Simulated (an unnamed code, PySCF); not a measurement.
Zero-point energy: M06-2X/6-311+G** against CCSD(T) for 8 period-3 main-group species (kcal/mol; each level at its own relaxed geometries; PySCF for M06-2X/6-311+G**; the unnamed code for the rest; where no basis is named, def2-TZVP; correlated levels with the program's default frozen cores; DFT functionals carry a dispersion term only where D3 is named; B3LYP without a tag has the VWN-RPA local term).

```csv
species,quantity,M06-2X/6-311+G**
"PH5, singlet",harmonic zero-point energy,26.74
"CCl2, singlet",harmonic zero-point energy,2.66
"carbonyl sulfide, singlet",harmonic zero-point energy,5.88
"SH2, singlet",harmonic zero-point energy,9.61
"CH2Si, bonds 2 C–H, 1 C–Si (C2v), singlet",harmonic zero-point energy,13.90
"[H3Si]+, singlet",harmonic zero-point energy,14.17
"H2Si, singlet",harmonic zero-point energy,7.51
"[HOSi]+, singlet",harmonic zero-point energy,8.24
```

### Question
Predict the sign and size of the difference between M06-2X/6-311+G** and CCSD(T) for these rows.

### Answer
Over these rows M06-2X/6-311+G** lies above CCSD(T) in 7 and below it in 1. Mean signed difference +0.07 kcal/mol (median +0.07), mean absolute 0.12 kcal/mol. Range: -0.20 (PH5, singlet) to +0.26 (CH2Si, bonds 2 C–H, 1 C–Si (C2v), singlet); the mean absolute value is 1.1 % of the mean CCSD(T) value. Mean absolute difference of the other levels: B3LYP/6-31G* 0.13. Closest to frozen-core CCSD(T)/def2-TZVP on these rows: M06-2X/6-311+G**, B3LYP/6-31G* (levels within 20 % of the best count alike).

| species | quantity | M06-2X/6-311+G** | B3LYP/6-31G* | CCSD(T) | M06-2X/6-311+G** − CCSD(T) |
|---|---|---|---|---|---|
| PH5, singlet | harmonic zero-point energy | 26.74 | 26.54 | 26.94 | -0.20 |
| CCl2, singlet | harmonic zero-point energy | 2.66 | 2.49 | 2.62 | +0.05 |
| carbonyl sulfide, singlet | harmonic zero-point energy | 5.88 | 5.74 | 5.74 | +0.13 |
| SH2, singlet | harmonic zero-point energy | 9.61 | 9.50 | 9.54 | +0.06 |
| CH2Si, bonds 2 C–H, 1 C–Si (C2v), singlet | harmonic zero-point energy | 13.90 | 13.88 | 13.65 | +0.26 |
| [H3Si]+, singlet | harmonic zero-point energy | 14.17 | 14.02 | 14.05 | +0.12 |
| H2Si, singlet | harmonic zero-point energy | 7.51 | 7.34 | 7.43 | +0.08 |
| [HOSi]+, singlet | harmonic zero-point energy | 8.24 | 8.11 | 8.21 | +0.03 |

CCSD(T) is a level with limits of its own, so these are differences from it and not errors. How the rows were picked: each rests on the lowest structure that CCSD(T) found for a species, here main-group singlets alone, and only if it has the bonds drawn (isomer and cluster sets apart). 12 such values of this class stand on points that pass the checks (modes over 15 cm⁻¹, clear bonding, no singlet with degenerate open orbitals and, where defined, T1 under 0.022 for singlets or 0.03 for open shells and <S²> within 0.1 of the pure value); d metals and atoms beyond krypton are not taken. For 12 of them M06-2X/6-311+G** reaches like points (same bonds, angles within 12°, torsions within 30°, angle sums at three-coordinate atoms within 8°) that pass too. These 8, one a species, are a random draw from those not tabulated elsewhere. Differences are taken before rounding.

CCl2, singlet, CH2Si, bonds 2 C–H, 1 C–Si (C2v), singlet, H2Si, singlet: The log notes that the restricted HF determinant, a minimum among restricted ones, is lowered by spin polarisation, as is common in HF with low-lying triplets, stretched bonds or diradicals.
